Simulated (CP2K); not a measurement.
**C2H3F2 (SMILES [CH2]C(F)F) at GFN2-xTB**

Aim: the energy change on altering one bond length of C2H3F2 at GFN2-xTB, from 2 runs. 

Program for the calculation: CP2K 2026.2.

5 further runs of the same task are left out: 2 that didn't finish, 3 set aside as unsound or not needed. Runs told in other sessions of the task aren't counted.

## Step 1: The structure to begin with

C2H3F2 has 7 atoms, charge 0, and is taken as a doublet. As SMILES, `[CH2]C(F)F`. The shape is that of a PBE0-D4/def2-TZVP optimisation. This is one conformer, not always the lowest.

Bond lengths: C1–C2 1.473 Å, C2–F3 1.362 Å, C2–F4 1.361 Å, C1–H5 1.081 Å, C1–H6 1.081 Å, C2–H7 1.100 Å. Angles: C1–C2–F3 110.7°, C1–C2–F4 110.7°, F3–C2–F4 107.7°, C1–C2–H7 113.7°, F3–C2–H7 106.8°, F4–C2–H7 106.9°, C2–C1–H5 119.5°, C2–C1–H6 119.4°, H5–C1–H6 120.7°.

## Step 2: A single-point energy at GFN2-xTB

molecule.inp

```
&GLOBAL
  PROJECT molecule
  RUN_TYPE ENERGY
  PRINT_LEVEL MEDIUM
&END GLOBAL

&FORCE_EVAL
  METHOD QUICKSTEP
  &DFT
    CHARGE 0
    MULTIPLICITY 2
    LSD T
    ! Quickstep
    &QS
      METHOD XTB
      EPS_DEFAULT 1.0E-10
      &XTB
        GFN_TYPE TBLITE
        &TBLITE
          METHOD GFN2
        &END TBLITE
        CHECK_ATOMIC_CHARGES F
      &END XTB
    &END QS
    ! isolated system
    &POISSON
      PERIODIC NONE
      POISSON_SOLVER ANALYTIC
    &END POISSON
    &SCF
      SCF_GUESS ATOMIC
      EPS_SCF 1.0E-06
      MAX_SCF 150
      ADDED_MOS 8
      &DIAGONALIZATION
        ALGORITHM STANDARD
      &END DIAGONALIZATION
      &MIXING
        METHOD DIRECT_P_MIXING
        ALPHA 0.4
      &END MIXING
      &SMEAR ON
        METHOD FERMI_DIRAC
        ELECTRONIC_TEMPERATURE [K] 300
        FIXED_MAGNETIC_MOMENT 1.0
      &END SMEAR
    &END SCF
    ! extra output
    &PRINT
      &MOMENTS
        PERIODIC F
        REFERENCE COM
        MAX_MOMENT 1
      &END MOMENTS
      &MO ON
        ENERGIES T
        OCCUPATION_NUMBERS T
        NDIGITS 6
        &EACH
          QS_SCF 0
        &END EACH
        ADD_LAST NUMERIC
      &END MO
      &HIRSHFELD OFF
      &END HIRSHFELD
    &END PRINT
  &END DFT
  ! structure
  &SUBSYS
    ! vacuum box
    &CELL
      ABC [angstrom] 18.4 18.9 18.2
      PERIODIC NONE
    &END CELL
    &COORD
      C     -0.468000     0.743100    -0.025100
      C      0.348800    -0.483100    -0.009500
      F      0.499900    -0.944400     1.262800
      F     -0.245800    -1.466400    -0.738900
      H     -1.057400     0.978000    -0.899700
      H     -0.376000     1.451700     0.785400
      H      1.359700    -0.346900    -0.420900
    &END COORD
    &TOPOLOGY
      &CENTER_COORDINATES
      &END CENTER_COORDINATES
    &END TOPOLOGY
  &END SUBSYS
&END FORCE_EVAL
```

The run is started by

```console
OMP_NUM_THREADS=1 cp2k.psmp -i molecule.inp -o molecule.out
```

The program printed, cut to the lines that bear on the results:

```text
CP2K| version string:                                       CP2K version 2026.2
[...]
 GLOBAL| Method name                                                        CP2K
[...]
 GLOBAL| Run type                                                         ENERGY
[...]
 *** WARNING in qs_environment.F:2191 :: More ADDED_MOs requested for beta ***
 *** spin than available.                                                  ***
[...]
                             - Atoms:                                          7
[...]
                             - Spherical basis functions:                     19
[...]
 Number of electrons:                                                         13
[...]
  *** SCF run converged in    12 steps ***
[...]
  Fermi energy:                                                -0.19649059361818
[...]
 TB_DIPOLE| Moment [Debye]          0.39397604       2.35408927      -0.76771658
 TB_DIPOLE| Derivative [a.u.]       0.00000000       0.00000000       0.00000000
[...]
 ENERGY| Total FORCE_EVAL ( QS ) energy [hartree]            -15.194815141682820
[...]
```

Run time: 0.28 s. Hardware: 1 thread of Arm Neoverse V1, shared host.

## Step 3: The distorted shape

job.inp

```
&FORCE_EVAL
    METHOD QS
    &DFT
        MULTIPLICITY 2
        SPIN_POLARIZED T
        &QS
            METHOD XTB
            EPS_DEFAULT 1.0E-10
            &XTB
                GFN_TYPE TBLITE
                &TBLITE
                    METHOD GFN2
                &END
                CHECK_ATOMIC_CHARGES F
            &END
        &END
        &POISSON
            PERIODIC NONE
            POISSON_SOLVER ANALYTIC
        &END
        &SCF
            SCF_GUESS ATOMIC
            EPS_SCF 1.0E-06
            MAX_SCF 150
            ADDED_MOS 8
            &DIAGONALIZATION
                ALGORITHM STANDARD
            &END
            &MIXING
                METHOD DIRECT_P_MIXING
                ALPHA 0.4
            &END
            &SMEAR ON
                METHOD FERMI_DIRAC
                ELECTRONIC_TEMPERATURE [K] 300
                FIXED_MAGNETIC_MOMENT 1.0
            &END
        &END
        &PRINT
            &MOMENTS
                PERIODIC F
                REFERENCE COM
                MAX_MOMENT 1
            &END
            &MO ON
                ENERGIES T
                OCCUPATION_NUMBERS T
                NDIGITS 6
                &EACH
                    QS_SCF 0
                &END
                ADD_LAST NUMERIC
            &END
            &HIRSHFELD OFF
            &END
        &END
    &END
    &SUBSYS
        &CELL
            ABC 18.4 19.4 18.4
            PERIODIC NONE
        &END
        &COORD
            C     -0.170688     1.234770     0.339615
            C      0.646112     0.008570     0.355215
            F      0.797212    -0.452730     1.627515
            F     -0.245800    -1.466400    -0.738900
            H     -0.760088     1.469670    -0.534985
            H     -0.078688     1.943370     1.150115
            H      1.657012     0.144770    -0.056185
        &END
        &TOPOLOGY
            &CENTER_COORDINATES
            &END
        &END
    &END
&END
&GLOBAL
    PROJECT_NAME job
    RUN_TYPE ENERGY
    PRINT_LEVEL MEDIUM
&END
```

The run is started by

```console
OMP_NUM_THREADS=1 cp2k.psmp -i job.inp > job.out 2>&1
```

The program printed, cut to the lines that bear on the results:

```text
CP2K| version string:                                       CP2K version 2026.2
[...]
 GLOBAL| Method name                                                        CP2K
[...]
 GLOBAL| Run type                                                         ENERGY
[...]
 *** WARNING in qs_environment.F:2191 :: More ADDED_MOs requested for beta ***
 *** spin than available.                                                  ***
[...]
                             - Atoms:                                          7
[...]
                             - Spherical basis functions:                     19
[...]
 Number of electrons:                                                         13
[...]
  *** SCF run converged in    22 steps ***
[...]
  Fermi energy:                                                -0.39193097240559
[...]
 TB_DIPOLE| Moment [Debye]          1.07186829       4.35234083       0.56162760
 TB_DIPOLE| Derivative [a.u.]       0.00000000       0.00000000       0.00000000
[...]
 ENERGY| Total FORCE_EVAL ( QS ) energy [hartree]            -15.118872812864602
[...]
```

It took 0.3 s on 1 thread of Arm Neoverse V1, shared host.

## Step 4: Outcome

At GFN2-xTB:

```
                                                         quantity         value
                                        first shape: total energy  -15.19482 Eh
           first shape: dipole moment (from atomic charges alone)        2.51 D
                  first shape: HOMO energy (highest over α and β)     -10.82 eV
                   first shape: LUMO energy (lowest over α and β)      -9.52 eV
                                   first shape: dispersion energy  -5.68 kJ/mol
                                    distorted shape: total energy  -15.11887 Eh
       distorted shape: dipole moment (from atomic charges alone)        4.52 D
              distorted shape: HOMO energy (highest over α and β)     -11.46 eV
               distorted shape: LUMO energy (lowest over α and β)     -10.61 eV
                               distorted shape: dispersion energy  -5.58 kJ/mol
energy change with the C2–F4 bond stretched from 1.361 to 2.042 Å      2.066 eV
```

In words: With the C2–F4 bond stretched from 1.361 to 2.042 Å the energy rises by 2.07 eV (199 kJ/mol). The first shape isn't relaxed at this level, so the change isn't measured from a minimum. The dipole (first shape) comes from point charges on the atoms alone, without atomic dipoles, so it is partial. The dipole (distorted shape) comes from point charges on the atoms alone, without atomic dipoles, so it is partial.
